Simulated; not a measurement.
# doublet HCl+: levels of theory compared

Wanted: a comparison of 6 runs (UBHLYP/3-21G, UBLYP/3-21G, USVWN5/3-21G, U-r2SCAN/6-31G*, U-wB97X/6-31G*, UB2PLYP/6-31G*) of doublet HCl+. 

The calculation is run with an electronic-structure code.

56 further runs of the same task are left out: 2 that didn't finish, 54 set aside as unsound or not needed.

### 1 The molecule

The species is HCl+ (2 atoms), meant as a doublet with charge +1. SMILES of the parent species: `Cl`. The shape is that of a PBE0-D4/def2-TZVP optimisation. That shape belongs to the parent species and isn't relaxed for this state.

Bond lengths: Cl1–H2 1.279 Å.

### 2 A single-point energy at UBHLYP/3-21G (run 1)

Input file job.yaml:

```yaml
crystal:
  periodic: [false, false, false]
  atoms:
    - symbol: Cl
      position_ang: [0.546000, -0.178500, 0.280800]
    - symbol: H
      position_ang: [-0.546000, 0.178500, -0.280800]
basis:
  gaussian: {orbitals: 3-21G.json}
total_charge: 1
magnetization: {spin_polarized: true, initial_magnetization: 1}
hamiltonian: {xc: {name: BHLYP}}
accuracy: high
```

The basis set 3-21G is read from a file made from the Basis Set Exchange's data (not shown).

On the command line:

```
$ dft run job.yaml --threads 1 --pin off --max-ram 2610MiB --events-out events.jsonl --progress --plain --runs-dir runs
```

Output:

```text
Warning: RAYON_NUM_THREADS=1 ignored (pool sized by the plan → 1); use --threads N
Functional definition: BHLYP
  name "BHLYP"
  parameter a = 0.5
  exchange = (1 - a)*b88_x + a*exact_x
  correlation = lyp_c
258 factors; integrals over basis functions are off by at most 4.2e-9 eV
mean field evaluation 1: about -12465.0832 eV, gradient 1.1e1 eV
mean field evaluation 2: about -12465.6019 eV, gradient 5.2e0 eV
mean field evaluation 4: about -12465.7381 eV, gradient 1.5e-1 eV
mean field evaluation 8: about -12465.7340 eV, gradient 2.1e-3 eV
mean field evaluation 16: about -12465.7340 eV, gradient 1.3e-8 eV
mean field -12465.73404473 eV, -458.1072765659 hartree, gradient 1.3e-8 eV, S^2 0.751063; 0 other end points of the search recorded, 0 dependent functions left out
reference -12465.73405841 eV, -458.1072770686 hartree; 9, 8 occupied and 6, 7 virtual orbitals, 258 factors
Total energy: -12465.73405841 eV, -458.1072770686 hartree
```

Wall time 0.58 s (1 thread of Arm Neoverse V2, shared host).

### 3 The energy at UBLYP/3-21G (run 2)

Input file job.yaml:

```yaml
crystal:
  periodic: [false, false, false]
  atoms:
    - {symbol: Cl, position_ang: [0.546000, -0.178500, 0.280800]}
    - {symbol: H, position_ang: [-0.546000, 0.178500, -0.280800]}
basis:
  gaussian:
    orbitals: 3-21G.json
total_charge: 1
magnetization:
  spin_polarized: true
  initial_magnetization: 1
hamiltonian:
  xc: {name: BLYP}
accuracy: high
```

The basis set 3-21G is read from a file made from the Basis Set Exchange's data (not shown).

On the command line:

```
$ dft run job.yaml --threads 1 --pin off --max-ram 2610MiB --events-out events.jsonl --progress --plain --runs-dir runs
```

Output:

```text
Warning: RAYON_NUM_THREADS=1 ignored (pool sized by the plan → 1); use --threads N
Functional definition: BLYP
  name "BLYP"
  parameter beta = 0.0042
  parameter a = 0.04918
  parameter b = 0.132
  parameter c = 0.2533
  parameter d = 0.349
  exchange = b88_x(beta = beta)
  correlation = lyp_c(a = a, b = b, c = c, d = d)
258 factors; integrals over basis functions are off by at most 4.2e-9 eV
mean field evaluation 1: about -12463.9618 eV, gradient 1.6e1 eV
mean field evaluation 2: about -12463.9819 eV, gradient 1.6e1 eV
mean field evaluation 4: about -12465.3897 eV, gradient 1.2e-1 eV
mean field evaluation 8: about -12465.3789 eV, gradient 1.9e-4 eV
mean field evaluation 16: about -12465.3648 eV, gradient 1.2e0 eV
mean field -12465.37885527 eV, -458.0942235941 hartree, gradient 1.5e-8 eV, S^2 0.750664; 1 other end points of the search recorded, 0 dependent functions left out
reference -12465.37888259 eV, -458.0942245978 hartree; 9, 8 occupied and 6, 7 virtual orbitals, 258 factors
Total energy: -12465.37888259 eV, -458.0942245978 hartree
```

It took 0.72 s on 1 thread of Arm Neoverse V2, shared host.

Runs 3 to 5 aren't shown in full; the table further down has their settings and results.

### 4 A single-point energy at UB2PLYP/6-31G(d) (spherical functions) (run 6)

Input file input.yaml:

```yaml
crystal:
  periodic: [false, false, false]
  atoms:
    - {symbol: Cl, position_ang: [0.546000, -0.178500, 0.280800]}
    - {symbol: H, position_ang: [-0.546000, 0.178500, -0.280800]}
basis:
  gaussian: {orbitals: 6-31G_st_-spherical.json}
magnetization: {spin_polarized: true, initial_magnetization: 1}
accuracy: high
total_charge: 1
hamiltonian: {xc: {name: B2PLYP}}
correlation: {frozen_orbitals: {Cl: 5, H: 0}}
```

The basis set 6-31G* is read from a file made from the Basis Set Exchange's data (not shown).

On the command line:

```
$ dft run input.yaml --threads 1 --pin off --max-ram 2610MiB --events-out events.jsonl --progress --plain --runs-dir runs
```

Output, shortened:

```text
Warning: RAYON_NUM_THREADS=1 ignored (pool sized by the plan → 1); use --threads N
Functional definition: B2PLYP
  name "B2PLYP"
[...]
319 factors; integrals over basis functions are off by at most 3.1e-9 eV
[...]
mean field -12520.69843442 eV, -460.1271806306 hartree, gradient 9.1e-8 eV, S^2 0.754033; 0 other end points of the search recorded, 0 dependent functions left out
5 core orbitals not correlated: weight in the atoms' cores, before any rotation towards them, 1.000 or more for the frozen orbitals, at most 0.000 for the correlated occupied ones
reference -12520.69844889 eV, -460.1271811625 hartree; 4, 3 occupied and 11, 12 virtual orbitals, 319 factors
second order -3.51966628 eV of doubles, -0.00000000 eV of singles
Total energy: -12521.64875879 eV, -460.1621044070 hartree
```

It took 0.89 s on 1 thread of Arm Neoverse V2, shared host; peak memory 0.092 GiB.

### 5 Overview of the runs

```
run                                  level  frozen core orbitals  energy (Eh)   ⟨S²⟩  wall time
  1                           UBHLYP/3-21G                     –  -458.107277  0.751     0.58 s
  2                            UBLYP/3-21G                     –  -458.094225  0.751     0.72 s
  3                           USVWN5/3-21G                     –  -456.592015  0.751     0.52 s
  4  U-r2SCAN/6-31G* (spherical functions)                     –  -460.275574  0.754      2.4 s
  5   U-wB97X/6-31G* (spherical functions)                     –  -460.304655  0.753      3.9 s
  6   UB2PLYP/6-31G* (spherical functions)                     5  -460.162104  0.754     0.89 s
```

### 6 Results

```
           quantity          value
run 6: total energy  -460.16210 Eh
        run 6: ⟨S²⟩          0.754
```

**Reading.** Totals of different functionals can't be ranked against each other. All runs together took 9 s, the longest 3.9 s.
